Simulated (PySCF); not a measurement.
Isoxazole, C3H3NO.
Geometry (GFN2-xTB, Å), atoms numbered from 1 in this order:
```
atom  x, y, z in Å
C1     0.0149    0.7791    0.0018
C2     1.0848   -0.1453    0.0361
N3     0.6394   -1.3692    0.0127
O4    -0.7073   -1.3038   -0.0373
C5    -1.0849   -0.0243   -0.0435
H6     0.0612    1.8470    0.0094
H7     2.1374    0.0471    0.0769
H8    -2.1364    0.1787   -0.0807
```

The calculation used PySCF, TDDFT CAM-B3LYP/def2-SVPD, vertical, gas phase, core orbitals frozen in the response.

Transition dipole moments from the ground state, in atomic units and in the frame of the coordinates above (overall signs are arbitrary), for the states with f of 0.002 or more among the lowest 8:

```json
{"state": "S1", "E (eV)": "6.476", "μx": "-0.011", "μy": "0.000", "μz": "0.185"}
{"state": "S2", "E (eV)": "6.664", "μx": "0.831", "μy": "-0.242", "μz": "0.030"}
{"state": "S3", "E (eV)": "7.356", "μx": "-0.034", "μy": "0.384", "μz": "0.001"}
{"state": "S4", "E (eV)": "7.597", "μx": "-0.012", "μy": "-0.003", "μz": "0.353"}
{"state": "S5", "E (eV)": "8.352", "μx": "-0.004", "μy": "-0.001", "μz": "0.131"}
{"state": "S6", "E (eV)": "8.584", "μx": "-0.011", "μy": "0.000", "μz": "0.297"}
{"state": "S8", "E (eV)": "8.712", "μx": "-0.436", "μy": "-1.167", "μz": "-0.021"}
```

Q: What oscillator strength does each state have?

A: f = (2/3) ΔE |μ|² with ΔE in hartree (27.2114 eV).

```csv
state,|μ|² (au),|μ| (D),f
S1,0.034,0.47,0.005
S2,0.750,2.20,0.122
S3,0.149,0.98,0.027
S4,0.125,0.90,0.023
S5,0.017,0.33,0.004
S6,0.088,0.75,0.019
S8,1.552,3.17,0.331
```

Q: The point group is Cs. Which irreducible representation does each state belong to?

A: The ground state is totally symmetric, so the direction of μ fixes the label. Polarised normal to the mirror plane, so A″: S1, S4, S5 and S6. Polarised in the mirror plane, so A′: S2, S3 and S8.

Q: Which bond between heavy atoms lies closest to the direction of the S8 transition dipole?

A: C2–N3, at 1° from it; next C1–C5 at 33°.

Q: What angle do the transition dipoles of S3 and S8 make?

A: |cos θ| = |μa·μb| / (|μa| |μb|) = 0.90, so θ ≈ 26° (taken between 0 and 90°, since the signs are arbitrary).

Q: What peak molar absorption coefficient would the strongest computed level give as a lone Gaussian band 0.4 eV wide at half height?

A: ε(max) = 2.175×10⁸ f / FWHM, with the width in cm⁻¹. S8: 2.175×10⁸ × 0.3314 / 3226 ≈ 22000 L mol⁻¹ cm⁻¹.

Run time: the TDDFT CAM-B3LYP/def2-SVPD run behind this (8 atoms in its input) took 10 s of wall time on one thread (processor not recorded).
